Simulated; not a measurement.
**One shape, several levels: H2O (water)**

Wanted: a comparison of 6 runs (UHF/3-21G, HF/6-31G*, UHF/6-31G*, PBE/3-21G, UPBE/6-31G*, UMP2/6-31G*) of H2O (water). 

Program for the calculation: unnamed code.

67 further runs of the same task are left out: 1 that didn't finish, 66 set aside as unsound or not needed.

## 1. Starting point

H2O has 3 atoms, charge 0, and is taken as a singlet. SMILES: `O`. The H3–O1 distance was set to 1.199 Å, away from the relaxed value.

Bond lengths: O1–H2 0.960 Å. A long bond or contact: O1–H3 1.199 Å.

## 2. A single-point energy at UHF/3-21G (run 1)

The input, molecule.yaml:

```yaml
crystal:
  periodic: [false, false, false]
  atoms:
    - {symbol: O, position_ang: [-0.337425, 0.437401, -0.132075]}
    - {symbol: H, position_ang: [0.431775, 0.785601, 0.323825]}
    - {symbol: H, position_ang: [-0.163800, -0.748600, -0.174700]}
basis:
  gaussian: {orbitals: 3-21G.json}
magnetization: {spin_polarized: true, initial_magnetization: 0}
hamiltonian: {xc: hf}
accuracy: high
```

The basis set 3-21G is read from a file made from the Basis Set Exchange's data (not shown).

On the command line:

```sh
$ dft run molecule.yaml --threads 1 --pin off --max-ram 2610MiB --events-out events.jsonl --progress --plain --runs-dir runs
```

Standard output:

```text
Warning: RAYON_NUM_THREADS=1 ignored (pool sized by the plan → 1); use --threads N
Functional definition: HF
  name "HF"
  exchange = exact_x
  correlation = 0
189 factors; integrals over basis functions are off by at most 4.7e-9 eV
mean field evaluation 1: about -2054.1944 eV, gradient 2.0e1 eV
mean field evaluation 2: about -2054.1936 eV, gradient 2.0e1 eV
mean field evaluation 4: about -2055.9004 eV, gradient 1.3e0 eV
mean field evaluation 8: about -2055.9130 eV, gradient 7.3e-4 eV
mean field -2055.91299630 eV, -75.5534090661 hartree, gradient 4.3e-8 eV, S^2 0.000000; 0 other end points of the search recorded, 0 dependent functions left out
reference -2055.91299630 eV, -75.5534090661 hartree; 5, 5 occupied and 8, 8 virtual orbitals, 189 factors
Total energy: -2055.91299630 eV, -75.5534090661 hartree
```

Wall time 0.08 s (1 thread of Arm Neoverse N1, shared host).

## 3. The energy at HF/6-31G(d) (spherical functions) (run 2)

The input, in.yaml:

```yaml
crystal:
  periodic: [false, false, false]
  atoms:
    - {symbol: O, position_ang: [-0.337425, 0.437401, -0.132075]}
    - {symbol: H, position_ang: [0.431775, 0.785601, 0.323825]}
    - {symbol: H, position_ang: [-0.163800, -0.748600, -0.174700]}
basis:
  gaussian: {orbitals: 6-31G_st_-spherical.json}
hamiltonian: {xc: hf}
accuracy: high
```

The basis set 6-31G* is read from a file made from the Basis Set Exchange's data (not shown).

On the command line:

```sh
$ dft run in.yaml --threads 1 --pin off --max-ram 2610MiB --events-out events.jsonl --progress --plain --runs-dir runs
```

Standard output:

```text
Warning: RAYON_NUM_THREADS=1 ignored (pool sized by the plan → 1); use --threads N
[... 4 set-up lines as earlier in the session ...]
303 factors; integrals over basis functions are off by at most 4.6e-9 eV
mean field evaluation 1: about -2065.3662 eV, gradient 3.0e1 eV
mean field evaluation 2: about -2065.3672 eV, gradient 3.0e1 eV
mean field evaluation 4: about -2067.1911 eV, gradient 1.7e0 eV
mean field evaluation 8: about -2067.2046 eV, gradient 4.7e-5 eV
mean field -2067.20461938 eV, -75.9683685605 hartree, gradient 1.1e-8 eV, S^2 0.000000; 0 other end points of the search recorded, 0 dependent functions left out
reference -2067.20461938 eV, -75.9683685605 hartree; 5, 5 occupied and 13, 13 virtual orbitals, 303 factors
Total energy: -2067.20461938 eV, -75.9683685605 hartree
```

It took 0.1 s on 1 thread of Arm Neoverse N1, shared host.

Runs 3 to 5 aren't shown in full; the table further down has their settings and results.

## 4. The energy at UMP2/6-31G(d) (spherical functions) (run 6)

The input, job.yaml:

```yaml
crystal:
  periodic: [false, false, false]
  atoms:
    - symbol: O
      position_ang: [-0.337425, 0.437401, -0.132075]
    - symbol: H
      position_ang: [0.431775, 0.785601, 0.323825]
    - symbol: H
      position_ang: [-0.163800, -0.748600, -0.174700]
basis:
  gaussian:
    orbitals: 6-31G_st_-spherical.json
magnetization:
  spin_polarized: true
correlation:
  method: mp2
  frozen_orbitals: {H: 0, O: 1}
accuracy: high
```

The basis set 6-31G* is read from a file made from the Basis Set Exchange's data (not shown).

On the command line:

```sh
$ dft run job.yaml --threads 1 --pin off --max-ram 2610MiB --events-out events.jsonl --progress --plain --runs-dir runs
```

Standard output:

```text
Warning: RAYON_NUM_THREADS=1 ignored (pool sized by the plan → 1); use --threads N
[... 4 set-up lines as earlier in the session ...]
303 factors; integrals over basis functions are off by at most 4.6e-9 eV
mean field evaluation 1: about -2065.3662 eV, gradient 2.1e1 eV
mean field evaluation 2: about -2065.3672 eV, gradient 2.1e1 eV
mean field evaluation 4: about -2067.1911 eV, gradient 1.2e0 eV
mean field evaluation 8: about -2067.2046 eV, gradient 4.3e-5 eV
mean field -2067.20461938 eV, -75.9683685605 hartree, gradient 6.8e-9 eV, S^2 0.000000; 0 other end points of the search recorded, 0 dependent functions left out
1 core orbitals not correlated: weight in the atoms' cores, before any rotation towards them, 1.000 or more for the frozen orbitals, at most 0.000 for the correlated occupied ones
reference -2067.20461938 eV, -75.9683685605 hartree; 4, 4 occupied and 13, 13 virtual orbitals, 303 factors
second order -5.28994943 eV of doubles, -0.00000000 eV of singles
Total energy: -2072.49456881 eV, -76.1627706165 hartree
```

It took 0.12 s on 1 thread of Arm Neoverse N1, shared host.

## 5. The series

| run | level | frozen core orbitals | energy (Eh) | wall time |
| --- | --- | --- | --- | --- |
| 1 | UHF/3-21G | – | -75.553409 | 0.08 s |
| 2 | HF/6-31G* (spherical functions) | – | -75.968369 | 0.1 s |
| 3 | UHF/6-31G* (spherical functions) | – | -75.968369 | 0.12 s |
| 4 | PBE/3-21G | – | -75.865412 | 0.48 s |
| 5 | UPBE/6-31G* (spherical functions) | – | -76.292770 | 0.96 s |
| 6 | UMP2/6-31G* (spherical functions) | 1 | -76.162771 | 0.12 s |

## 6. Results

| quantity | value |
| --- | --- |
| run 6: total energy | -76.16277 Eh |
| run 6: correlation energy (1 core orbital frozen) | -194.4 mEh |

All runs together took 1.9 s, the longest 0.96 s.
